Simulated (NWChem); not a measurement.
# Basis-set convergence for trifluoromethane (CHF₃)

SMILES: FC(F)F
```xyz
5

F     -0.6343    -0.0781     1.0845
C      0.0263     0.3339     0.0000
F     -0.6343    -0.0781    -1.0845
F      1.2384    -0.2257     0.0000
H      0.1130     1.4341     0.0000
```
Charge 0, spin multiplicity 1.

Program: NWChem. The geometry was optimised at B3LYP/def2-SVP, a minimum by its harmonic frequencies.

Quantity: LUMO energy at the level PBE.

The Pople sets run with spherical d functions.

```json
[
 {"basis": "STO-3G", "functions": "21", "LUMO energy (eV)": "…"},
 {"basis": "cc-pVDZ", "functions": "61", "LUMO energy (eV)": "1.56"},
 {"basis": "def2-SVP", "functions": "61", "LUMO energy (eV)": "1.56"},
 {"basis": "6-311++G**", "functions": "95", "LUMO energy (eV)": "-0.34"},
 {"basis": "def2-SVPD", "functions": "97", "LUMO energy (eV)": "0.13"},
 {"basis": "aug-pcseg-1", "functions": "101", "LUMO energy (eV)": "…"},
 {"basis": "cc-pVTZ", "functions": "134", "LUMO energy (eV)": "0.96"},
 {"basis": "def2-TZVPD", "functions": "166", "LUMO energy (eV)": "-0.10"},
 {"basis": "aug-cc-pVTZ", "functions": "207", "LUMO energy (eV)": "…"},
 {"basis": "def2-QZVP", "functions": "258", "LUMO energy (eV)": "0.41"}
]
```

### Question
What belongs in the gaps?

### Answer

- STO-3G, LUMO energy (eV): 8.40
- aug-pcseg-1, LUMO energy (eV): -0.43
- aug-cc-pVTZ, LUMO energy (eV): -0.40

This LUMO lies above zero in the largest set, so its value hangs on the diffuse functions.
